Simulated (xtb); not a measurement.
C$_{5}$H$_{4}$N, charge +1, triplet, at a GFN2-xTB geometry of the parent state (a state made from the parent by changing its charge; the spin is typed, not shown lowest); GFN1-xTB (xtb).

Input for xtb:
```
$ xtb mol.xyz --gfn 1 --chrg 1 --uhf 2 --json

# file mol.xyz
10

N     -0.00964627     0.06176618     1.39312429
C      0.01052145     0.05563648    -1.32151880
C      0.00843127     1.16003225     0.73652206
C     -0.01902078    -1.10785450     0.76767008
C     -0.00911288    -1.14219824    -0.61640106
C      0.01996666     1.26655828    -0.63906399
H      0.01851369     0.04961327    -2.40308632
H     -0.03428343    -2.00036717     1.37795163
H     -0.01659046    -2.08816683    -1.13625412
H      0.03516978     2.21351181    -1.15373102
```

### Question
Predict the main parts of the log of this xtb run.

### Answer

```
   ID    Z sym.   atoms
    1    7 N      1
    2    6 C      2-6
    3    1 H      7-10

           -------------------------------------------------
          |                Calculation Setup                |
           -------------------------------------------------

           -------------------------------------------------
          |                 G F N 1 - x T B                 |
           -------------------------------------------------

          ...................................................
          :                      SETUP                      :
          :.................................................:
          :  # basis functions                  32          :
          :  # atomic orbitals                  32          :
          :  # shells                           20          :
          :  # electrons                        28          :
          :  # halogen bonds                     0          :
          :  max. iterations                   250          :
          :  Hamiltonian                  GFN1-xTB          :
          :  restarted?                      false          :
          :  GBSA solvation                  false          :
          :  PC potential                    false          :
          :  electronic temp.          300.0000000     K    :
          :  accuracy                    1.0000000          :
          :  -> integral cutoff          0.2500000E+02      :
          :  -> integral neglect         0.1000000E-07      :
          :  -> SCF convergence          0.1000000E-05 Eh   :
          :  -> wf. convergence          0.2000000E-04 e    :
          :  Broyden damping             0.4000000          :
          :  net charge                          1          :
          :  unpaired electrons                  2          :
          ...................................................

 iter      E             dE          RMSdq      gap      omega  full diag
   1    -15.4440470 -0.154440E+02  0.913E+00    1.94       0.0  T
   2    -15.4344748  0.957220E-02  0.538E+00    2.11       1.0  T
   3    -15.3517577  0.827171E-01  0.442E+00    1.55       1.0  T
   4    -15.4810268 -0.129269E+00  0.135E+00    2.03       1.0  T
   5    -15.4904588 -0.943198E-02  0.636E-01    1.93       1.0  T
   6    -15.4861853  0.427342E-02  0.896E-01    1.98       1.0  T
   7    -15.4940896 -0.790429E-02  0.496E-02    1.96       1.0  T
   8    -15.4935867  0.502914E-03  0.250E-01    1.97       1.0  T
   9    -15.4940664 -0.479691E-03  0.883E-02    1.98       1.0  T
  10    -15.4940653  0.114914E-05  0.809E-02    1.97       1.0  T
  11    -15.4941228 -0.575505E-04  0.148E-02    1.97       2.1  T
  12    -15.4941245 -0.166750E-05  0.696E-03    1.97       4.5  T
  13    -15.4941248 -0.350813E-06  0.209E-03    1.97      15.1  T
  14    -15.4941249 -0.343441E-07  0.717E-04    1.97      44.1  T
  15    -15.4941249 -0.432346E-08  0.199E-04    1.97     158.6  T
  16    -15.4941249 -0.305469E-09  0.155E-05    1.97    2037.7  T

   *** convergence criteria satisfied after 16 iterations ***

 transition dipole moment (au) for excitation:          14          15
     X       Y       Z
   0.0101   0.7455  -0.1555  total (au/Debye):    0.762   1.936
 dE (eV)             :    2.364
 oscillator strength :  0.47511E-01

         :::::::::::::::::::::::::::::::::::::::::::::::::::::
         ::                     SUMMARY                     ::
         :::::::::::::::::::::::::::::::::::::::::::::::::::::
         :: total energy             -15.231630177303 Eh    ::
         :: gradient norm              0.057586356756 Eh/a0 ::
         :: HOMO-LUMO gap              1.971692694093 eV    ::
         ::.................................................::
         :: SCC energy               -15.494124871588 Eh    ::
         :: -> electrostatic           0.127588979282 Eh    ::
         :: repulsion energy           0.266297943432 Eh    ::
         :: dispersion energy         -0.003803249147 Eh    ::
         :: halogen bond corr.         0.000000000000 Eh    ::
         :: add. restraining           0.000000000000 Eh    ::
         :: total charge               1.000000000000 e     ::
         :::::::::::::::::::::::::::::::::::::::::::::::::::::

           -------------------------------------------------
          |                Property Printout                |
           -------------------------------------------------

    * Orbital Energies and Occupations

         #    Occupation            Energy/Eh            Energy/eV
      -------------------------------------------------------------
         1        2.0000           -1.0216972             -27.8018
       ...           ...                  ...                  ...
         3        2.0000           -0.8941344             -24.3306
         4        2.0000           -0.8659226             -23.5630
         5        2.0000           -0.8561859             -23.2980
         6        2.0000           -0.8121135             -22.0987
         7        2.0000           -0.7938056             -21.6005
         8        2.0000           -0.7792279             -21.2039
         9        2.0000           -0.7758722             -21.1126
        10        2.0000           -0.7481454             -20.3581
        11        2.0000           -0.7374421             -20.0668
        12        2.0000           -0.7044588             -19.1693
        13        1.7956           -0.6868119             -18.6891
        14        1.2044           -0.6842295             -18.6188
        15        1.0000           -0.5973623             -16.2551 (HOMO)
        16                         -0.5249039             -14.2834 (LUMO)
        17                         -0.5036411             -13.7048
        18                         -0.3855887             -10.4924
        19                         -0.3196885              -8.6992
        20                         -0.3132742              -8.5246
        21                         -0.3047227              -8.2919
        22                         -0.2851563              -7.7595
        23                         -0.0102268              -0.2783
        24                         -0.0062904              -0.1712
        25                         -0.0034724              -0.0945
        26                          0.0615377               1.6745
       ...                                ...                  ...
        32                          0.4373606              11.9012
      -------------------------------------------------------------
                  HL-Gap            0.0724584 Eh            1.9717 eV
             Fermi-level           -0.6233269 Eh          -16.9616 eV

  Mulliken/CM5 charges         n(s)   n(p)   n(d)
     1N    -0.07583 -0.26975   1.514  3.562  0.000
     2C     0.04979 -0.00346   1.086  2.865  0.000
     3C     0.21211  0.29512   1.159  2.629  0.000
     4C     0.19242  0.21723   1.058  2.749  0.000
     5C     0.02887 -0.02085   1.085  2.886  0.000
     6C     0.04169 -0.00533   1.091  2.867  0.000
     7H     0.12851  0.18484   0.871  0.000  0.000
     8H     0.15584  0.22199   0.844  0.000  0.000
     9H     0.11853  0.17540   0.881  0.000  0.000
    10H     0.14808  0.20480   0.852  0.000  0.000

Wiberg/Mayer (AO) data.
largest (>0.10) Wiberg bond orders for each atom

 ---------------------------------------------------------------------------
     #   Z sym  total        # sym  WBO       # sym  WBO       # sym  WBO
 ---------------------------------------------------------------------------
     1   7 N    3.173 --     3 C    1.486     4 C    1.390     2 C    0.130
     2   6 C    3.959 --     6 C    1.425     5 C    1.402     7 H    0.923
                             1 N    0.130
     3   6 C    3.113 --     1 N    1.486     6 C    1.358
     4   6 C    3.816 --     1 N    1.390     5 C    1.346     8 H    0.888
                             6 C    0.102
     5   6 C    3.865 --     2 C    1.402     4 C    1.346     9 H    0.951
     6   6 C    3.861 --     2 C    1.425     3 C    1.358    10 H    0.897
                             4 C    0.102
     7   1 H    0.975 --     2 C    0.923
     8   1 H    0.954 --     4 C    0.888
     9   1 H    0.985 --     5 C    0.951
    10   1 H    0.962 --     6 C    0.897
 ---------------------------------------------------------------------------

Topologies differ in total number of bonds
Writing topology from bond orders to xtbtopo.mol

 dipole moment from electron density (au)
     X       Y       Z
  -0.0003  -0.4648  -0.7095  total (Debye):    2.156

           -------------------------------------------------
          | TOTAL ENERGY              -15.231630177303 Eh   |
          | GRADIENT NORM               0.057586356756 Eh/α |
          | HOMO-LUMO GAP               1.971692694093 eV   |
           -------------------------------------------------

normal termination of xtb
```
